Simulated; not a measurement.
Input:

Input:
```yaml
crystal:
  periodic: [false, false, false]
  atoms:
    - {symbol: N, position_ang: [-0.00019178, 0.02806202, -0.31964963]}
    - {symbol: O, position_ang: [1.09765687, -0.02347822, 0.13820486]}
    - {symbol: O, position_ang: [-1.09748907, -0.00107604, 0.14148857]}
basis:
  gaussian:
    orbitals: def2-TZVP
hamiltonian:
  xc: {name: r2SCAN}
magnetization: {spin_polarized: true, initial_magnetization: 1}
relax: {f_tol: 0.003, max_steps: 100}
```

Q: Predict the final energy.

A: -205.07829 Eh (r2SCAN/def2-TZVP). The basis has 93 functions.

It need not be the lowest isomer of its formula.
